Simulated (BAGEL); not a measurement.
# triplet C5H8: levels of theory compared

We compute a comparison of 3 runs (UHF/STO-3G, ROHF/6-31G*, UHF/6-31G*) of triplet C5H8. 

The calculation is run with BAGEL 1.2.2.

1 further run of the same task is left out (set aside as unsound or not needed). Runs told in other sessions of the task aren't counted.

### 1 The system as given

C5H8 has 13 atoms, charge 0, and is taken as a triplet. SMILES of the parent species: `C=C1CCC1`. Geometry: relaxed at PBE0-D4/def2-TZVP. That shape belongs to the parent species and isn't relaxed for this state.

Bond lengths: C1–C2 1.321 Å, C2–C3 1.514 Å, C3–C4 1.549 Å, C2–C5 1.514 Å, C4–C5 1.549 Å, C1–H6 1.085 Å, C1–H7 1.085 Å, C3–H8 1.093 Å, C3–H9 1.093 Å, C4–H10 1.090 Å, C4–H11 1.090 Å, C5–H12 1.093 Å, C5–H13 1.093 Å. Some angles: C1–C2–C3 133.8°, C1–C2–C5 133.8°, C3–C2–C5 92.5°, C2–C3–C4 88.9°, C3–C4–C5 89.7°, C2–C5–C4 88.9°, C2–C1–H6 121.4°, C2–C1–H7 121.4°, C2–C3–H8 114.6°, C2–C3–H9 114.5°.

### 2 A single-point energy at UHF/STO-3G (density fitting with cc-pvqz-jkfit) (run 1)

File input.json:

```json
{ "bagel": [

{
  "title": "molecule",
  "basis": "sto-3g",
  "df_basis": "cc-pvqz-jkfit",
  "angstrom": true,
  "geometry": [
    { "atom": "C", "xyz": [   -0.841520,    1.779020,    0.365580 ] },
    { "atom": "C", "xyz": [   -0.285420,    0.604740,    0.124770 ] },
    { "atom": "C", "xyz": [   -0.469540,   -0.780140,    0.707000 ] },
    { "atom": "C", "xyz": [    0.614130,   -1.302160,   -0.269050 ] },
    { "atom": "C", "xyz": [    0.779370,    0.128440,   -0.839680 ] },
    { "atom": "H", "xyz": [   -1.608780,    1.896150,    1.123700 ] },
    { "atom": "H", "xyz": [   -0.550120,    2.666280,   -0.186690 ] },
    { "atom": "H", "xyz": [   -1.466020,   -1.205130,    0.563320 ] },
    { "atom": "H", "xyz": [   -0.216650,   -0.864270,    1.766830 ] },
    { "atom": "H", "xyz": [    0.256150,   -2.037260,   -0.989940 ] },
    { "atom": "H", "xyz": [    1.505020,   -1.701580,    0.215680 ] },
    { "atom": "H", "xyz": [    0.519240,    0.239150,   -1.895280 ] },
    { "atom": "H", "xyz": [    1.764130,    0.576740,   -0.686220 ] }
  ]
},
{ "title": "uhf", "nopen": 2 },
{ "title": "print", "file": "orbitals.molden", "orbitals": true }

]}
```

Started as:

```bash
$ BAGEL_NUM_THREADS=1 BAGEL input.json > input.out
```

The log of the run:

```text
* using 1 threads per process

  ===============================================================
  ===============================================================

  *** Geometry ***

  { "atom" : "C", "xyz" : [     -1.590242,      3.361861,      0.690846 ] },
  { "atom" : "C", "xyz" : [     -0.539366,      1.142793,      0.235781 ] },
  { "atom" : "C", "xyz" : [     -0.887302,     -1.474251,      1.336036 ] },
  { "atom" : "C", "xyz" : [      1.160538,     -2.460726,     -0.508431 ] },
  { "atom" : "C", "xyz" : [      1.472796,      0.242716,     -1.586765 ] },
  { "atom" : "H", "xyz" : [     -3.040154,      3.583204,      2.123485 ] },
  { "atom" : "H", "xyz" : [     -1.039576,      5.038539,     -0.352793 ] },
  { "atom" : "H", "xyz" : [     -2.770376,     -2.277366,      1.064521 ] },
  { "atom" : "H", "xyz" : [     -0.409409,     -1.633234,      3.338825 ] },
  { "atom" : "H", "xyz" : [      0.484053,     -3.849863,     -1.870715 ] },
  { "atom" : "H", "xyz" : [      2.844076,     -3.215520,      0.407576 ] },
  { "atom" : "H", "xyz" : [      0.981221,      0.451928,     -3.581560 ] },
  { "atom" : "H", "xyz" : [      3.333723,      1.089881,     -1.296768 ] },

  Number of auxiliary basis functions:      938

  Since a DF basis is specified, we compute 2- and 3-index integrals:
    o Being stored without compression. Storage requirement is 0.008 GB

  Number of basis functions:       33
  Number of electrons      :       38

    * METHOD: MOLECULE                             1.02

  *** Open-shell HF ***

  === Nuclear Repulsion ===
   167.8756465251

      * DIIS with orbital gradients will be used.

  === UHF iteration (sto-3g) ===
      0       -191.43585704          0.01730505           0.13
      1       -191.49210537          0.00526564           0.13
      2       -191.49901486          0.00178060           0.13
      3       -191.50044599          0.00030583           0.14
      4       -191.50062330          0.00008302           0.14
      5       -191.50070352          0.00001115           0.14
      6       -191.50071974          0.00000501           0.14
      7       -191.50072921          0.00000292           0.13
      8       -191.50073452          0.00000116           0.12
      9       -191.50073506          0.00000064           0.12
     10       -191.50073517          0.00000022           0.12
     11       -191.50073518          0.00000003           0.12
     12       -191.50073518          0.00000001           0.13
    * SCF iteration converged.

    * S^2 (UHF) is 2.0262

    * Permanent dipole moment:
           (    0.008427,    -0.017728,    -0.003611) a.u.

    * METHOD: UHF                                  1.83

    * METHOD: PRINT                                0.00

  ===============================================================
```

Run time: 3 s. Hardware: 1 thread of Arm Neoverse V1, shared host; peak memory 0.093 GiB.

### 3 The energy at ROHF/6-31G(d) (density fitting with cc-pvqz-jkfit, spherical functions) (run 2)

File job.json:

```json
{ "bagel": [

{
  "title": "molecule",
  "basis": "6-31gs.json",
  "df_basis": "cc-pvqz-jkfit",
  "angstrom": true,
  "geometry": [
    { "atom": "C", "xyz": [   -0.841520,    1.779020,    0.365580 ] },
    { "atom": "C", "xyz": [   -0.285420,    0.604740,    0.124770 ] },
    { "atom": "C", "xyz": [   -0.469540,   -0.780140,    0.707000 ] },
    { "atom": "C", "xyz": [    0.614130,   -1.302160,   -0.269050 ] },
    { "atom": "C", "xyz": [    0.779370,    0.128440,   -0.839680 ] },
    { "atom": "H", "xyz": [   -1.608780,    1.896150,    1.123700 ] },
    { "atom": "H", "xyz": [   -0.550120,    2.666280,   -0.186690 ] },
    { "atom": "H", "xyz": [   -1.466020,   -1.205130,    0.563320 ] },
    { "atom": "H", "xyz": [   -0.216650,   -0.864270,    1.766830 ] },
    { "atom": "H", "xyz": [    0.256150,   -2.037260,   -0.989940 ] },
    { "atom": "H", "xyz": [    1.505020,   -1.701580,    0.215680 ] },
    { "atom": "H", "xyz": [    0.519240,    0.239150,   -1.895280 ] },
    { "atom": "H", "xyz": [    1.764130,    0.576740,   -0.686220 ] }
  ]
},
{
  "title": "rohf",
  "nopen": 2
},
{
  "title": "print",
  "file": "orbitals.molden",
  "orbitals": true
}

]}
```

The basis set 6-31G* is read from a file made from the Basis Set Exchange's data (not shown).

Started as:

```bash
$ BAGEL_NUM_THREADS=1 BAGEL job.json > job.out
```

The log of the run:

```text
* using 1 threads per process

  ===============================================================
  ===============================================================

  *** Geometry ***

  { "atom" : "C", "xyz" : [     -1.590242,      3.361861,      0.690846 ] },
  { "atom" : "C", "xyz" : [     -0.539366,      1.142793,      0.235781 ] },
  { "atom" : "C", "xyz" : [     -0.887302,     -1.474251,      1.336036 ] },
  { "atom" : "C", "xyz" : [      1.160538,     -2.460726,     -0.508431 ] },
  { "atom" : "C", "xyz" : [      1.472796,      0.242716,     -1.586765 ] },
  { "atom" : "H", "xyz" : [     -3.040154,      3.583204,      2.123485 ] },
  { "atom" : "H", "xyz" : [     -1.039576,      5.038539,     -0.352793 ] },
  { "atom" : "H", "xyz" : [     -2.770376,     -2.277366,      1.064521 ] },
  { "atom" : "H", "xyz" : [     -0.409409,     -1.633234,      3.338825 ] },
  { "atom" : "H", "xyz" : [      0.484053,     -3.849863,     -1.870715 ] },
  { "atom" : "H", "xyz" : [      2.844076,     -3.215520,      0.407576 ] },
  { "atom" : "H", "xyz" : [      0.981221,      0.451928,     -3.581560 ] },
  { "atom" : "H", "xyz" : [      3.333723,      1.089881,     -1.296768 ] },

  Number of auxiliary basis functions:      938

  Since a DF basis is specified, we compute 2- and 3-index integrals:
    o Being stored without compression. Storage requirement is 0.055 GB

  Number of basis functions:       86
  Number of electrons      :       38

    * METHOD: MOLECULE                             1.18

  *** Open-shell HF ***

  === Nuclear Repulsion ===
   167.8756465251

      * DIIS with orbital gradients will be used.

  === ROHF iteration (6-31gs.json) ===
      0       -193.63391077          0.02921477           0.41
      1       -193.77493895          0.01168392           0.41
      2       -193.80055349          0.00583013           0.40
      3       -193.80618619          0.00156742           0.41
      4       -193.80760690          0.00036622           0.40
      5       -193.80782433          0.00010769           0.41
      6       -193.80785716          0.00002611           0.40
      7       -193.80786569          0.00001044           0.40
      8       -193.80786700          0.00000264           0.39
      9       -193.80786739          0.00000070           0.39
     10       -193.80786745          0.00000022           0.40
     11       -193.80786746          0.00000006           0.41
     12       -193.80786747          0.00000002           0.41
     13       -193.80786747          0.00000001           0.40
     14       -193.80786747          0.00000001           0.40
    * SCF iteration converged.

    * S^2 (ROHF) is 2.0000

    * Permanent dipole moment:
           (    0.016174,    -0.033780,    -0.006779) a.u.

    * METHOD: ROHF                                 6.46

    * METHOD: PRINT                                0.02

  ===============================================================
```

It took 7.8 s on 1 thread of Arm Neoverse V1, shared host; peak memory 0.2 GiB.

### 4 A single-point energy at UHF/6-31G(d) (density fitting with cc-pvqz-jkfit, spherical functions) (run 3)

File job.json:

```json
{ "bagel" : [

{
  "title" : "molecule",
  "basis" : "6-31gs.json",
  "df_basis" : "cc-pvqz-jkfit",
  "angstrom" : true,
  "geometry" : [
    { "atom" : "C", "xyz" : [   -0.841520,    1.779020,    0.365580 ] },
    { "atom" : "C", "xyz" : [   -0.285420,    0.604740,    0.124770 ] },
    { "atom" : "C", "xyz" : [   -0.469540,   -0.780140,    0.707000 ] },
    { "atom" : "C", "xyz" : [    0.614130,   -1.302160,   -0.269050 ] },
    { "atom" : "C", "xyz" : [    0.779370,    0.128440,   -0.839680 ] },
    { "atom" : "H", "xyz" : [   -1.608780,    1.896150,    1.123700 ] },
    { "atom" : "H", "xyz" : [   -0.550120,    2.666280,   -0.186690 ] },
    { "atom" : "H", "xyz" : [   -1.466020,   -1.205130,    0.563320 ] },
    { "atom" : "H", "xyz" : [   -0.216650,   -0.864270,    1.766830 ] },
    { "atom" : "H", "xyz" : [    0.256150,   -2.037260,   -0.989940 ] },
    { "atom" : "H", "xyz" : [    1.505020,   -1.701580,    0.215680 ] },
    { "atom" : "H", "xyz" : [    0.519240,    0.239150,   -1.895280 ] },
    { "atom" : "H", "xyz" : [    1.764130,    0.576740,   -0.686220 ] }
  ]
},
{
  "title" : "uhf",
  "nopen" : 2
},
{
  "title" : "print",
  "file" : "orbitals.molden",
  "orbitals" : true
}

]}
```

The basis set 6-31G* is read from a file made from the Basis Set Exchange's data (not shown).

Started as:

```bash
$ BAGEL_NUM_THREADS=1 BAGEL job.json > job.out
```

The log of the run:

```text
* using 1 threads per process

  ===============================================================
  ===============================================================

  *** Geometry ***

  { "atom" : "C", "xyz" : [     -1.590242,      3.361861,      0.690846 ] },
  { "atom" : "C", "xyz" : [     -0.539366,      1.142793,      0.235781 ] },
  { "atom" : "C", "xyz" : [     -0.887302,     -1.474251,      1.336036 ] },
  { "atom" : "C", "xyz" : [      1.160538,     -2.460726,     -0.508431 ] },
  { "atom" : "C", "xyz" : [      1.472796,      0.242716,     -1.586765 ] },
  { "atom" : "H", "xyz" : [     -3.040154,      3.583204,      2.123485 ] },
  { "atom" : "H", "xyz" : [     -1.039576,      5.038539,     -0.352793 ] },
  { "atom" : "H", "xyz" : [     -2.770376,     -2.277366,      1.064521 ] },
  { "atom" : "H", "xyz" : [     -0.409409,     -1.633234,      3.338825 ] },
  { "atom" : "H", "xyz" : [      0.484053,     -3.849863,     -1.870715 ] },
  { "atom" : "H", "xyz" : [      2.844076,     -3.215520,      0.407576 ] },
  { "atom" : "H", "xyz" : [      0.981221,      0.451928,     -3.581560 ] },
  { "atom" : "H", "xyz" : [      3.333723,      1.089881,     -1.296768 ] },

  Number of auxiliary basis functions:      938

  Since a DF basis is specified, we compute 2- and 3-index integrals:
    o Being stored without compression. Storage requirement is 0.055 GB

  Number of basis functions:       86
  Number of electrons      :       38

    * METHOD: MOLECULE                             1.19

  *** Open-shell HF ***

  === Nuclear Repulsion ===
   167.8756465251

      * DIIS with orbital gradients will be used.

  === UHF iteration (6-31gs.json) ===
      0       -193.63391077          0.02921477           0.41
      1       -193.78231181          0.01155656           0.42
      2       -193.80898163          0.00571413           0.41
      3       -193.81469281          0.00154228           0.41
      4       -193.81652282          0.00034190           0.41
      5       -193.81669336          0.00011303           0.41
      6       -193.81673097          0.00002355           0.41
      7       -193.81674014          0.00001215           0.41
      8       -193.81674445          0.00000358           0.41
      9       -193.81674516          0.00000161           0.41
     10       -193.81674542          0.00000064           0.41
     11       -193.81674551          0.00000027           0.41
     12       -193.81674553          0.00000015           0.41
     13       -193.81674554          0.00000009           0.41
     14       -193.81674554          0.00000004           0.41
     15       -193.81674554          0.00000002           0.40
     16       -193.81674554          0.00000001           0.40
    * SCF iteration converged.

    * S^2 (UHF) is 2.0245

    * Permanent dipole moment:
           (    0.013599,    -0.028354,    -0.005670) a.u.

    * METHOD: UHF                                  7.37

    * METHOD: PRINT                                0.02

  ===============================================================
```

Wall time 9 s (1 thread of Arm Neoverse V1, shared host); peak memory 0.2 GiB.

### 5 The series

| run | level | energy (Eh) | dipole moment (D) | ⟨S²⟩ | wall time |
| --- | --- | --- | --- | --- | --- |
| 1 | UHF/STO-3G (density fitting with cc-pvqz-jkfit) | -191.500735 | 0.05 | 2.026 | 3 s |
| 2 | ROHF/6-31G* (density fitting with cc-pvqz-jkfit, spherical functions) | -193.807867 | 0.10 | 2.000 | 7.8 s |
| 3 | UHF/6-31G* (density fitting with cc-pvqz-jkfit, spherical functions) | -193.816746 | 0.08 | 2.025 | 9 s |

### 6 Results

| quantity | value |
| --- | --- |
| run 3: total energy | -193.81675 Eh |
| run 3: dipole moment | 0.08 D |
| run 3: ⟨S²⟩ | 2.025 |

In words: The dipole moment (its size) runs from 0.05 D (UHF/STO-3G) to 0.10 D (ROHF/6-31G*). The two ends differ in method and basis. In run 1 the basis is minimal, so the values are rough. All runs together took 20 s, the longest 9 s.
